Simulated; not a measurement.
System: litharge SnO. Method: LC-ωPBE (plane waves, PAW).

Settings: plane-wave cutoff 460 eV, 8×8×6 k mesh (along the axes of the cell as run), Fermi–Dirac smearing 0.01 eV, scalar-relativistic PAW data made under PBE.

Cell (relaxed at this level):

```
SnO
1.0
    3.76723     0.00000     0.00000
    0.00000     3.76723     0.00000
    0.00000     0.00000     4.97136
Sn O
2 2
Direct
  0.50000   0.00000   0.77096
  0.00000   0.50000   0.22904
  0.50000   0.50000   0.00000
  0.00000   0.00000   0.00000
```

Task: Predict the band gap and smallest direct gap on the k points sampled.

Result: 
* **band gap**: 4.45 eV (on the SCF k mesh)
* **smallest direct gap on the k points sampled**: 6.99 eV

Note: the cell comes from a level without a dispersion term, which matters for the spacing of layers, chains or molecules.

Spin–orbit coupling is not included.

The computed numbers hold no vibrational or temperature effects.

Computing time: roughly 2.0 core-hours.
